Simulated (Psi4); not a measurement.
**UHF/cc-pVQZ-DK (sfX2C, density fitting, sweep point 3) run of BNH3 (SMILES B[NH])**

Aim: the vertical doublet–quartet gap of BNH3 at UHF/cc-pVQZ-DK (sfX2C, density fitting, sweep point 3), from 2 runs. 

The results are computed with Psi4 1.11.

### Step 1. The molecule

BNH3 has 5 atoms, charge 0, and is taken as a doublet. SMILES: `B[NH]`. The shape is that of a PBE0-D4/def2-TZVP optimisation.

Bond lengths: B1–N2 1.329 Å, B1–H3 1.210 Å, B1–H4 1.204 Å, N2–H5 0.999 Å. Angles: B1–N2–H5 163.9°, N2–B1–H3 118.8°, N2–B1–H4 121.2°, H3–B1–H4 119.9°.

### Step 2. A single-point energy at UHF/cc-pVQZ-DK (sfX2C, density fitting, sweep point 3)

File calc.in:

```
memory 1600 MB

molecule {
  0 2
  B     -0.310800    -0.370100    -0.091600
  N      0.531200     0.655200    -0.019800
  H     -0.414800    -1.107400     0.862500
  H     -0.964100    -0.573100    -1.081900
  H      1.208400     1.321700     0.289300
  symmetry c1
}

set reference uhf
set puream true
set scf_type df
set maxiter 150
set relativistic x2c

e, wfn = energy('scf/cc-pVQZ-DK', return_wfn=True)
print_variables()
```

Run with:

```console
$ psi4 -n 1 calc.in calc.out
```

calc.out, cut to the lines that bear on the results:

```text
[...]
  Running in c1 symmetry.
[...]
  Nuclear repulsion =   27.148135806541628
[...]
  Multiplicity = 2
[...]
  Nalpha       = 8
  Nbeta        = 7
[...]
    Number of basis functions: 200
[...]
    WARNING: The X2C and Dirac Hamiltonians have substatially different eigenvalues!
             This is probably caused by the recontraction of the basis set.
[...]
   @DF-UHF iter   1:   -80.77506830366646   -8.53717e-01   2.18571e-03 DIIS/ADIIS
[...]
   @DF-UHF iter  11:   -80.91428131938724   -1.91285e-07   4.85681e-07 DIIS
[...]
   @S^2 Observed:                7.739608054E-01
[...]
    Orbital Energies [Eh]
    ---------------------
    Alpha Occupied:
       1A    -15.605973     2A     -7.592063     3A     -1.191575
       4A     -0.774729     5A     -0.607063     6A     -0.585920
       7A     -0.483433     8A     -0.429588
    Alpha Virtual:
       9A      0.112317    10A      0.119752    11A      0.170813
      12A      0.180296    13A      0.192823    14A      0.224051
      15A      0.263624    16A      0.277145    17A      0.382651
      18A      0.390764    19A      0.431055    20A      0.446822
      21A      0.473245    22A      0.487098    23A      0.539199
      24A      0.558973    25A      0.592243    26A      0.598394
[...]
  @DF-UHF Final Energy:   -80.91428131938724
   => Energetics <=
    Nuclear Repulsion Energy =             27.1481358065416281
    One-Electron Energy =                -162.3747268060488693
    Two-Electron Energy =                  54.3123096801199949
    Total Energy =                        -80.9142813193872428
  UHF NO Occupations:
  HONO-2 :    6  A 1.9967239
  HONO-1 :    7  A 1.9946483
[...]
 Multipole Moments:
 ------------------------------------------------------------------------------------
     Multipole            Electronic (a.u.)      Nuclear  (a.u.)        Total (a.u.)
 ------------------------------------------------------------------------------------
 L = 1.  Multiply by 2.5417464519 to convert [e a0] to [Debye]
 Dipole X            :          0.5521736           -0.1195010            0.4326726
 Dipole Y            :          0.7541169           -0.2989976            0.4551193
 Dipole Z            :         -0.0817782            0.2333867            0.1516084
 Magnitude           :                                                    0.6460064
[...]
```

It took 2.7 s on 1 thread of Intel Xeon Platinum 8375C at 2.90GHz (Ice Lake), shared host; peak memory 0.32 GiB.

### Step 3. The quartet

File bh3n.in:

```
memory 1.6 GB

molecule {
  0 4
  B     -0.310800    -0.370100    -0.091600
  N      0.531200     0.655200    -0.019800
  H     -0.414800    -1.107400     0.862500
  H     -0.964100    -0.573100    -1.081900
  H      1.208400     1.321700     0.289300
  symmetry c1
}

set {
  basis cc-pVQZ-DK
  reference uhf
  puream true
  scf_type df
  maxiter 150
  relativistic x2c
}

energy_value, wavefunction = energy('scf', return_wfn=True)
print_variables()
```

Run with:

```console
$ psi4 -i bh3n.in -o bh3n.out -n 1
```

bh3n.out, cut to the lines that bear on the results:

```text
[...]
  Running in c1 symmetry.
[...]
  Nuclear repulsion =   27.148135806541628
[...]
  Multiplicity = 4
[...]
  Nalpha       = 9
  Nbeta        = 6
[...]
    Number of basis functions: 200
[...]
    WARNING: The X2C and Dirac Hamiltonians have substatially different eigenvalues!
             This is probably caused by the recontraction of the basis set.
[...]
   @DF-UHF iter   1:   -80.65685752093611   -7.35506e-01   1.39046e-03 DIIS/ADIIS
[...]
   @DF-UHF iter  11:   -80.71996024097267   -1.15905e-07   4.49638e-07 DIIS
[...]
   @S^2 Observed:                3.781741627E+00
[...]
    Orbital Energies [Eh]
    ---------------------
    Alpha Occupied:
       1A    -15.742900     2A     -7.554238     3A     -1.338783
       4A     -0.874340     5A     -0.704809     6A     -0.696054
       7A     -0.594138     8A     -0.441317     9A     -0.191004
    Alpha Virtual:
      10A      0.070990    11A      0.155193    12A      0.168991
      13A      0.209843    14A      0.219860    15A      0.221593
      16A      0.269706    17A      0.345135    18A      0.372272
      19A      0.398220    20A      0.421065    21A      0.427858
      22A      0.449433    23A      0.491710    24A      0.522139
      25A      0.570680    26A      0.583963    27A      0.706637
[...]
  @DF-UHF Final Energy:   -80.71996024097267
   => Energetics <=
    Nuclear Repulsion Energy =             27.1481358065416281
    One-Electron Energy =                -161.4857889654259395
    Two-Electron Energy =                  53.6176929179116399
    Total Energy =                        -80.7199602409726680
  UHF NO Occupations:
  HONO-2 :    7  A 1.0000000
  HONO-1 :    8  A 1.0000000
[...]
 Multipole Moments:
 ------------------------------------------------------------------------------------
     Multipole            Electronic (a.u.)      Nuclear  (a.u.)        Total (a.u.)
 ------------------------------------------------------------------------------------
 L = 1.  Multiply by 2.5417464519 to convert [e a0] to [Debye]
 Dipole X            :          1.4304298           -0.1195010            1.3109288
 Dipole Y            :          1.8025443           -0.2989976            1.5035468
 Dipole Z            :          0.0254336            0.2333867            0.2588203
 Magnitude           :                                                    2.0115107
[...]
```

Run time: 2.7 s. Hardware: 1 thread of Intel Xeon Platinum 8375C at 2.90GHz (Ice Lake), shared host; peak memory 0.32 GiB.

### Step 4. Results

At UHF/cc-pVQZ-DK (sfX2C, density fitting, sweep point 3):

```
                                        quantity         value
                           doublet: total energy  -80.91428 Eh
                          doublet: dipole moment        1.64 D
     doublet: HOMO energy (highest over α and β)     -11.69 eV
      doublet: LUMO energy (lowest over α and β)       2.10 eV
                                   doublet: ⟨S²⟩         0.774
                           quartet: total energy  -80.71996 Eh
                          quartet: dipole moment        5.11 D
     quartet: HOMO energy (highest over α and β)      -5.20 eV
      quartet: LUMO energy (lowest over α and β)      -0.31 eV
                                   quartet: ⟨S²⟩         3.782
vertical energy of the quartet above the doublet      5.288 eV
```

In words: At this shape the quartet lies 5.29 eV (122 kcal/mol) above the doublet.
